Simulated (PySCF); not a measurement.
# MP2/STO-6G run of AlH2ClF− (SMILES [F][AlH2-][Cl])

What is the vertical ionisation energy of AlH2ClF− at MP2/STO-6G? 

The calculation is run with PySCF 2.14.0.

5 further runs of the same task are left out: 5 set aside as unsound or not needed.

## (1) The system as given

AlH2ClF− has 5 atoms, charge -1, and is taken as a singlet. SMILES: `[F][AlH2-][Cl]`. The shape comes from GFN2-xTB, which is rough for such elements, and wasn't checked as a minimum.

Bond lengths: F1–Al2 1.693 Å, Al2–Cl3 2.112 Å, Al2–H4 1.585 Å, Al2–H5 1.585 Å. Angles: F1–Al2–Cl3 110.6°, F1–Al2–H4 109.3°, F1–Al2–H5 109.3°, Cl3–Al2–H4 107.1°, Cl3–Al2–H5 107.2°, H4–Al2–H5 113.5°.

## (2) A single-point energy at MP2/STO-6G

The input, geometry.xyz:

```xyz
5
AlClFH2
F     -1.193270     0.114160     1.228710
Al    -0.086940     0.062310    -0.052380
Cl     1.653880    -0.992940     0.511330
H     -0.732650    -0.721820    -1.269020
H      0.358980     1.538300    -0.418630
```

The input, input.py:

```python
from pyscf import gto, scf, mp

mol = gto.M(
    atom='geometry.xyz',
    charge=-1,
    verbose=3,
    max_memory=1860,
    basis='sto-6g',
)

myscf = scf.RHF(mol)
myscf.conv_tol = 1e-10
myscf.kernel()
if not myscf.converged:
    myscf = myscf.newton().run(myscf.mo_coeff, myscf.mo_occ)

pt = mp.MP2(myscf, frozen=11).run()
e_tot = pt.e_tot
print('E(%s) = %.9f' % ('MP2', e_tot))
```

Launch:

```console
$ OMP_NUM_THREADS=1 python input.py
```

Standard output:

```text
converged SCF energy = -799.138443587526
E(RMP2) = -799.180184145554  E_corr = -0.0417405580280678
E(SCS-RMP2) = -799.185277166625  E_corr = -0.0468335790986377
E(MP2) = -799.180184146
```

Run time: 0.96 s. Hardware: 1 thread of Arm Neoverse V2, shared host; peak memory 0.12 GiB.

## (3) Doublet neutral AlH2ClF at the same level

Edit geometry.xyz of step 2 so:

```diff
@@ -1,3 +1,3 @@
 5
-AlClFH2
+
 F     -1.193270     0.114160     1.228710
```

The input, job.py:

```python
from pyscf import gto, mp

molecule = gto.M(
    atom='geometry.xyz',
    spin=1,
    max_memory=1860,
    charge=0,
    verbose=4,
    basis='sto-6g',
)

mf = molecule.UHF()
mf.conv_tol = 1e-10
mf.kernel()
if not mf.converged:
    mf = mf.newton().run(mf.mo_coeff, mf.mo_occ)

pt = mp.MP2(mf, frozen=11).run()
e_final = pt.e_tot
print('Final energy', e_final)
```

Launch:

```console
$ OMP_NUM_THREADS=1 python job.py
```

Standard output:

```text
PySCF version 2.14.0

[INPUT] num. atoms = 5
[INPUT] num. electrons = 41
[INPUT] charge = 0
[INPUT] spin (= nelec alpha-beta = 2S) = 1
[INPUT] symmetry False subgroup None
[INPUT] Mole.unit = angstrom
[INPUT] Symbol           X                Y                Z      unit          X                Y                Z       unit  Magmom
[INPUT]  1 F     -1.193270000000   0.114160000000   1.228710000000 AA   -2.254953492660   0.215731134380   2.321925386514 Bohr   0.0
[INPUT]  2 Al    -0.086940000000   0.062310000000  -0.052380000000 AA   -0.164292789270   0.117748834822  -0.098983854405 Bohr   0.0
[INPUT]  3 Cl     1.653880000000  -0.992940000000   0.511330000000 AA    3.125380242896  -1.876384658126   0.966273659274 Bohr   0.0
[INPUT]  4 H     -0.732650000000  -0.721820000000  -1.269020000000 AA   -1.384507845163  -1.364042111234  -2.398100246596 Bohr   0.0
[INPUT]  5 H      0.358980000000   1.538300000000  -0.418630000000 AA    0.678373884196   2.906965697418  -0.791096047527 Bohr   0.0

nuclear repulsion = 136.186831982368
number of shells = 15
number of NR pGTOs = 150
number of NR cGTOs = 25
basis = sto-6g
ecp = {}

******** <class 'pyscf.scf.uhf.UHF'> ********
method = UHF
initial guess = minao
damping factor = 0
level_shift factor = 0
DIIS = <class 'pyscf.scf.diis.CDIIS'>
diis_start_cycle = 1
diis_space = 8
diis_damp = 0
SCF conv_tol = 1e-10
SCF conv_tol_grad = None
SCF max_cycles = 50
direct_scf = True
direct_scf_tol = 1e-13
number electrons alpha = 21  beta = 20
Set gradient conv threshold to 1e-05
init E= -798.513847452185
[... the frontier-level lines of each cycle are left out ...]

[... 78 lines left out ...]
SCF not converged.
SCF energy = -799.076230676515 after 50 cycles  <S^2> = 0.81298408  2S+1 = 2.0620224
[... 1 line left out ...]
******** <class 'pyscf.soscf.newton_ah.SecondOrderUHF'> ********
method = SecondOrderUHF
initial guess = minao
damping factor = 0
level_shift factor = 0
DIIS = <class 'pyscf.scf.diis.CDIIS'>
diis_start_cycle = 1
diis_space = 8
diis_damp = 0
SCF conv_tol = 1e-10
SCF conv_tol_grad = None
SCF max_cycles = 50
direct_scf = True
direct_scf_tol = 1e-13
number electrons alpha = 21  beta = 20
******** <class 'pyscf.scf.uhf.UHF'> Newton solver flags ********
SCF tol = 1e-10
conv_tol_grad = None
max. SCF cycles = 50
direct_scf = True
direct_scf_tol = 1e-13
max_cycle_inner = 12
max_stepsize = 0.05
ah_start_tol = 1e+09
ah_level_shift = 0
ah_conv_tol = 1e-12
ah_lindep = 1e-14
ah_start_cycle = 1
ah_max_cycle = 40
ah_grad_trust_region = 2.5
kf_interval = 4
kf_trust_region = 5
canonicalization = True
Set conv_tol_grad to 1e-05
Initial guess E= -799.076230676515  |g|= 0.00996156
macro= 0  E= -799.095765167523  delta_E= -0.0195345  |g|= 0.0431837  4 KF 21 JK
macro= 1  E= -799.107642690199  delta_E= -0.0118775  |g|= 0.000294345  4 KF 15 JK
macro= 2  E= -799.107646187092  delta_E= -3.49689e-06  |g|= 3.09801e-05  2 KF 12 JK
macro= 3  E= -799.107646187092  delta_E= 3.41061e-13  |g|= 3.4746e-06  1 KF 2 JK
Canonicalize SCF orbitals
macro X = 4  E=-799.107646187092  |g|= 3.4746e-06  total 12 KF 55 JK
converged SCF energy = -799.107646187092  <S^2> = 0.75402173  2S+1 = 2.0040177

******** <class 'pyscf.mp.ump2.UMP2'> ********
nocc = (np.int64(10), np.int64(9)), nmo = (14, 14)
frozen orbitals 11
E(UMP2) = -799.145200499869  E_corr = -0.0375543127776198
E(SCS-UMP2) = -799.150108799144  E_corr = -0.0424626120520872
E_corr(same-spin) = -0.0030029576319883
E_corr(oppo-spin) = -0.0345513551456315
Final energy -799.1452004998695
```

It took 1.1 s on 1 thread of Arm Neoverse V2, shared host; peak memory 0.12 GiB.

## (4) Summary of results

At MP2/STO-6G, 11 core orbitals frozen:

| quantity | value |
| --- | --- |
| singlet AlH2ClF−: total energy | -799.18018 Eh |
| singlet AlH2ClF−: HOMO energy (Hartree–Fock orbitals) | -2.16 eV |
| singlet AlH2ClF−: LUMO energy (Hartree–Fock orbitals) | 19.76 eV |
| singlet AlH2ClF−: HOMO–LUMO gap (to an unbound level, set by the basis) | 21.93 eV |
| singlet AlH2ClF−: correlation energy (11 core orbitals frozen) | -41.7 mEh |
| doublet neutral AlH2ClF: total energy | -799.14520 Eh |
| doublet neutral AlH2ClF: dipole moment (Hartree–Fock density) | 6.19 D |
| doublet neutral AlH2ClF: HOMO energy (Hartree–Fock orbitals) (highest over α and β) | -8.40 eV |
| doublet neutral AlH2ClF: LUMO energy (Hartree–Fock orbitals) (lowest over α and β) | 1.29 eV |
| doublet neutral AlH2ClF: correlation energy (11 core orbitals frozen) | -37.6 mEh |
| doublet neutral AlH2ClF: ⟨S²⟩ of the reference determinant | 0.754 |
| vertical detachment energy (to the doublet neutral) | 0.952 eV |

**Reading.** The vertical ionisation energy comes to 0.95 eV (22.0 kcal/mol). In a minimal basis such a difference can be off by several eV, whatever the method. Mulliken charges (doublet neutral AlH2ClF) of the mean-field density run from -0.56 on Cl3 to +0.95 on Al2.
